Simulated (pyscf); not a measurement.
Thermochemistry of product channels of `[GaH]=[AsH]` + `[OH2]` on the singlet surface, in eV, from ωB97M-D3(BJ)/def2-TZVP energies (ideal gas, 1 atm, RRHO with modes under 100 cm⁻¹ raised to 100, one conformer, R ln 2 for chiral ones without a mode under 150 cm⁻¹). Structures and frequencies: ωB97X-D3(BJ)/def2-SVP in PySCF.

```
products                                 ΔE  ΔH(298 K)  ΔG(900 K)  ΔG(1200 K)
------------------------------------  -----  ---------  ---------  ----------
`[OH][Ga]=[AsH]` + `[H][H]`           -0.40      -0.50      -0.32       -0.29
`[OH][AsH][GaH2]`                     -0.59      -0.60      +0.77       +1.19
`[OH][As]=[GaH]` + `[H][H]`           +0.70      +0.61      +0.84       +0.89
`[OH][AsH][Ga]` [singlet] + `[H][H]`  -0.16      -0.24      -0.07       -0.05
`[OH][GaH][AsH2]`                     -1.66      -1.66      -0.40       -0.02
```

The channel to HO–AsH–GaH₂ turns unfavourable between 298 and 1200 K (ΔG from -0.13 eV to +1.19 eV).

In the three products written with OH on arsenic, the oxygen also binds to gallium, so that OH bridges the Ga–As bond in a three-membered ring that the SMILES don't show. Their energies are those of the bridged minima, not of open chains.

These are energies of the channels, which say nothing of barriers. HGa=AsH lies 0.53 eV over its isomer Ga–AsH₂ [singlet] (electronic energy, ωB97M-D3(BJ)/def2-TZVP). Elements up to Kr have no core potential and no relativistic terms here.
